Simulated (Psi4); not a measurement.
# H3O+ (oxonium), step by step, part 2 of 2

Psi4 1.11. The steps go on from the part before.

### 3 Vibrational wavenumbers at PBEh-3c/def2-mSVP (density fitting) (run 2)

File calc.in:

```
memory 1.6 GB

molecule mol {
  1 1
  O
  H 1 R2
  H 1 R3 2 A3
  H 1 R4 2 A4 3 D4

  R2 = 0.979964
  R3 = 0.979966
  A3 = 112.58547
  R4 = 0.979967
  A4 = 112.58671
  D4 = -128.57776
  symmetry c1
}

set t 600.0
set rotational_symmetry_number 3

frequency('pbeh-3c')
```

Command:

```
psi4 -i calc.in -o calc.out -n 1
```

calc.out, shortened:

```text
[...]
  Running in c1 symmetry.
[...]
  Nuclear repulsion =   13.933577127828441
[...]
  Multiplicity = 1
[...]
  Nalpha       = 5
  Nbeta        = 5
[...]
    Number of basis functions: 21
[...]
   @DF-RKS iter   1:   -76.50715042806154    1.95662e-01   1.40782e-02 ADIIS/DIIS
[...]
   @DF-RKS iter   8:   -76.53990269401115   -1.02318e-12   6.26709e-09 DIIS
[...]
    Orbital Energies [Eh]
    ---------------------
    Doubly Occupied:
       1A    -19.930139     2A     -1.563656     3A     -1.010281
       4A     -1.010185     5A     -0.812999
[...]
  @DF-RKS Final Energy:   -76.53990269401115
   => Energetics <=
    Nuclear Repulsion Energy =             13.9335678621375543
    One-Electron Energy =                -128.4336757985674637
    Two-Electron Energy =                  43.4386596460436891
    DFT Exchange-Correlation Energy =      -5.4803087623572226
    Empirical Dispersion Energy =           0.0018543587322884
    VV10 Nonlocal Energy =                  0.0000000000000000
    Total Energy =                        -76.5399026940111611
[...]
  -Total Gradient:
     Atom            X                  Y                   Z
    ------   -----------------  -----------------  -----------------
       1        0.000354633159     0.000701378301     0.000000023541
       2        0.000123646040     0.000218723243     0.000075811170
       3        0.000016151075    -0.000506598324     0.000353397672
       4       -0.000493270944    -0.000414176656    -0.000426855212
[...]
  ==> Harmonic Vibrational Analysis <==
[...]
  Freq [cm^-1]                 889.6853           1738.2671           1738.2827
[...]
  IR activ [km/mol]            566.5714            127.6616            127.6572
[...]
  Freq [cm^-1]                3654.2297           3754.5159           3754.5620
[...]
  IR activ [km/mol]            58.7648             568.2708            568.2564
[...]
  Total E_0, Enthalpy at 0 [K]                                                          -76.50452470 [Eh]
[...]
  Total H, Enthalpy at  600.00 [K]                                                      -76.49612393 [Eh]
[...]
  Total G, Gibbs energy at  600.00 [K]                                                  -76.54652871 [Eh]
[...]
```

Run time: 18 s. Hardware: 1 thread of AMD EPYC 9R45 (Zen 5), shared host; peak memory 0.28 GiB.

### 4 A single-point energy at MP2-F12/cc-pVDZ-F12 (density fitting, density fitting for correlation) (run 3)

File calc.py:

```python
import psi4

psi4.set_memory(1600000000)
psi4.set_num_threads(1)
psi4.core.set_output_file('h3o.out', False)

mol = psi4.geometry("""
1 1
O      0.183248    -0.057104    -0.053126
H      0.212077     0.919920     0.017036
H     -0.415397    -0.365824    -0.764919
H      0.001069    -0.490977     0.806467
""")

options = {'basis': 'cc-pVDZ-F12', 'freeze_core': 'true'}
psi4.set_options(options)

e = psi4.energy('mp2-f12')
print('E =', round(e, 9))
for k, v in sorted(psi4.core.scalar_variables().items()):
    print(f'{k:45s} {v:18.10f}')
```

Command:

```
python calc.py
```

h3o.out, shortened:

```text
[...]
  Running in c1 symmetry.
[...]
  Nuclear repulsion =   13.933577530669066
[...]
  Multiplicity = 1
[...]
  Nalpha       = 5
  Nbeta        = 5
[...]
    Number of basis functions: 57
[...]
   @DF-RHF iter   1:   -76.29567505095125    2.90697e-02   5.18221e-03 ADIIS/DIIS
[...]
   @DF-RHF iter   9:   -76.33699078726508   -3.76588e-12   6.55030e-09 DIIS
[...]
    Orbital Energies [Eh]
    ---------------------
    Doubly Occupied:
       1A    -21.002483     2A     -1.798620     3A     -1.133598
       4A     -1.133596     5A     -0.951409
[...]
  @DF-RHF Final Energy:   -76.33699078726508
   => Energetics <=
    Nuclear Repulsion Energy =             13.9335775306690657
    One-Electron Energy =                -128.5017253259626386
    Two-Electron Energy =                  38.2311570080284824
    Total Energy =                        -76.3369907872650799
[...]
 Multipole Moments:
 ------------------------------------------------------------------------------------
     Multipole            Electronic (a.u.)      Nuclear  (a.u.)        Total (a.u.)
 ------------------------------------------------------------------------------------
 L = 1.  Multiply by 2.5417464519 to convert [e a0] to [Debye]
 Dipole X            :          0.0029224           -0.5927069           -0.5897845
 Dipole Y            :         -0.0009132            0.1847737            0.1838605
 Dipole Z            :         -0.0008446            0.1717931            0.1709485
 Magnitude           :                                                    0.6409944
[...]
```

The script printed:

```text
E = -76.629249614
CURRENT CORRELATION ENERGY                         -0.2882584964
CURRENT ENERGY                                    -76.6292496137
CURRENT REFERENCE ENERGY                          -76.3409911172
CUSTOM SCS-MP2 CORRELATION ENERGY                  -0.2315395895
CUSTOM SCS-MP2 TOTAL ENERGY                       -76.5685303767
DD SOLVATION ENERGY                                 0.0000000000
F12 CABS CORRECTION ENERGY                         -0.0040003300
HF KINETIC ENERGY                                  76.1928775148
HF POTENTIAL ENERGY                              -152.5298683021
HF TOTAL ENERGY                                   -76.3369907873
HF VIRIAL RATIO                                     2.0018914271
HF-CABS TOTAL ENERGY                              -76.3409911172
MP2 CORRELATION ENERGY                             -0.2340392219
MP2 DOUBLES ENERGY                                 -0.2340392219
MP2 OPPOSITE-SPIN CORRELATION ENERGY               -0.1771459794
MP2 SAME-SPIN CORRELATION ENERGY                   -0.0568932425
MP2 SINGLES ENERGY                                 -0.0000000000
MP2 TOTAL ENERGY                                  -76.5710300092
MP2-F12 CORRECTION ENERGY                          -0.0542192745
MP2-F12 CORRELATION ENERGY                         -0.2882584964
MP2-F12 DOUBLES ENERGY                             -0.2882584964
MP2-F12 OPPOSITE-SPIN CORRELATION ENERGY           -0.2215593994
MP2-F12 SAME-SPIN CORRELATION ENERGY               -0.0666990970
MP2-F12 SINGLES ENERGY                              0.0000000000
MP2-F12 TOTAL ENERGY                              -76.6292496137
NUCLEAR REPULSION ENERGY                           13.9335775307
ONE-ELECTRON ENERGY                              -128.5017253260
PCM POLARIZATION ENERGY                             0.0000000000
PE ENERGY                                           0.0000000000
SCF ITERATION ENERGY                              -76.3369907873
SCF ITERATIONS                                      9.0000000000
SCF TOTAL ENERGY                                  -76.3369907873
SCS-MP2 CORRELATION ENERGY                         -0.2315395895
SCS-MP2 TOTAL ENERGY                              -76.5685303767
TWO-ELECTRON ENERGY                                38.2311570080
```

It took 3.3 s on 1 thread of AMD EPYC 9R45 (Zen 5), shared host; peak memory 0.57 GiB.

### 5 Summary of results

This closing draws on all 2 parts.

| quantity | value |
| --- | --- |
| run 1, PBEh-3c/def2-mSVP: total energy at the end | -76.53990 Eh |
| run 1, PBEh-3c/def2-mSVP: HOMO energy | -22.12 eV |
| run 1, PBEh-3c/def2-mSVP: LUMO energy | -5.64 eV |
| run 1, PBEh-3c/def2-mSVP: HOMO–LUMO gap | 16.48 eV |
| run 2, PBEh-3c/def2-mSVP: lowest harmonic wavenumber | 890 cm⁻¹ |
| run 2, PBEh-3c/def2-mSVP: highest harmonic wavenumber | 3755 cm⁻¹ |
| run 2, PBEh-3c/def2-mSVP: zero-point energy | 92.9 kJ/mol |
| run 2, PBEh-3c/def2-mSVP: ideal-gas entropy at 600 K (symmetry number 3 as used) | 52.7 cal/(mol K) |
| run 3, MP2-F12/cc-pVDZ-F12: total energy | -76.62925 Eh |
| run 3, MP2-F12/cc-pVDZ-F12: HOMO energy (Hartree–Fock orbitals) | -25.89 eV |
| run 3, MP2-F12/cc-pVDZ-F12: LUMO energy (Hartree–Fock orbitals) | -4.03 eV |
| run 3, MP2-F12/cc-pVDZ-F12: HOMO–LUMO gap (Hartree–Fock orbitals) | 21.86 eV |
| run 3, MP2-F12/cc-pVDZ-F12: correlation energy (1 core orbital frozen) | -288.3 mEh |

What this shows: The optimisation (run 1, PBEh-3c/def2-mSVP) took 4 steps and changed the energy by -0.000 eV. All 6 modes (run 2, PBEh-3c/def2-mSVP) are real, so the shape is a minimum at this level.
